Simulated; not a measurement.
Rock-salt SrS, treated with PBEsol-D3(BJ) (PAW).

Settings: plane-wave cutoff 520 eV, 10×10×10 k mesh, Fermi–Dirac smearing 0.01 eV, scalar-relativistic PAW data made under PBE.

Response to compression and expansion:

```tsv
V (Å³/atom)	P (GPa)	direct gap at Γ (eV)	smallest gap on the k mesh (eV)
24.089	4.10	4.204	2.036
24.602	2.59	4.076	2.096
25.114	1.22	3.954	2.152
25.627	0.00	3.837	2.204
26.139	-1.10	3.724	2.253
26.652	-2.09	3.617	2.298
27.164	-2.98	3.513	2.340
```

The fundamental gap (2.20 eV at the equilibrium volume, with added k points) lies elsewhere than Γ–Γ.

Spin–orbit coupling is not included.

The program is a first-principles code.
